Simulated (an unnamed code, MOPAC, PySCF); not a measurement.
H2O (SMILES O) and C2H4 (SMILES C=C) are pulled apart as rigid monomers along the line of their centres of mass, from the B3LYP-D3(BJ)/def2-TZVP minimum. Starting geometry (charge 0, multiplicity 1):
```xyz
9

O      0.13675     0.07344    -0.50662
H     -0.67680     0.52213    -0.75764
H      0.11648     0.04018     0.45891
C     -0.31494    -0.58444     2.81457
C      0.31339     0.58295     2.86478
H     -1.39443    -0.65328     2.87639
H      0.22484    -1.51825     2.71352
H      1.39300     0.65216     2.80696
H     -0.22673     1.51626     2.96956
```

Interaction energies with rigid monomers; basis-set methods are counterpoise corrected unless marked otherwise.

Frozen-core correlation. Rows in 6-31G* carry no dispersion term and start afresh at each structure (6-31G* with six Cartesian d functions). The state that PM6 reach isn't checked.

Programs: unnamed code (Gaussian basis) for Hartree–Fock, density functionals and correlated methods; MOPAC for PM6 (differences of heats of formation); PySCF for 6-31G* rows, the dispersion terms.

```json
[
 {"H3···C5 (Å)": "2.24", "PM6 (meV)": "-16.6", "HF/6-31G* (no counterpoise) (meV)": "-7.0", "B3LYP-D4/def2-TZVPPD (meV)": "-82.8", "PBE0-D4/def2-TZVPPD (meV)": "-104.1", "SCS-MP2/aug-cc-pVDZ (meV)": "-20.4"},
 {"H3···C5 (Å)": "2.47", "PM6 (meV)": "-55.7", "HF/6-31G* (no counterpoise) (meV)": "-81.4", "B3LYP-D4/def2-TZVPPD (meV)": "-111.3", "PBE0-D4/def2-TZVPPD (meV)": "-125.4", "SCS-MP2/aug-cc-pVDZ (meV)": "-69.3"},
 {"H3···C5 (Å)": "2.83", "PM6 (meV)": "-45.8", "HF/6-31G* (no counterpoise) (meV)": "-99.3", "B3LYP-D4/def2-TZVPPD (meV)": "-95.3", "PBE0-D4/def2-TZVPPD (meV)": "-105.3", "SCS-MP2/aug-cc-pVDZ (meV)": "-75.3"},
 {"H3···C5 (Å)": "3.44", "PM6 (meV)": "-20.7", "HF/6-31G* (no counterpoise) (meV)": "…", "B3LYP-D4/def2-TZVPPD (meV)": "-50.2", "PBE0-D4/def2-TZVPPD (meV)": "-58.3", "SCS-MP2/aug-cc-pVDZ (meV)": "-47.3"},
 {"H3···C5 (Å)": "4.41", "PM6 (meV)": "…", "HF/6-31G* (no counterpoise) (meV)": "-19.8", "B3LYP-D4/def2-TZVPPD (meV)": "-16.2", "PBE0-D4/def2-TZVPPD (meV)": "-20.5", "SCS-MP2/aug-cc-pVDZ (meV)": "-18.5"}
]
```

Complete the blanks.


- 4.41, PM6 (meV): -8.5
- 3.44, HF/6-31G* (no counterpoise) (meV): -66.2

The unnamed code is an electronic-structure program.
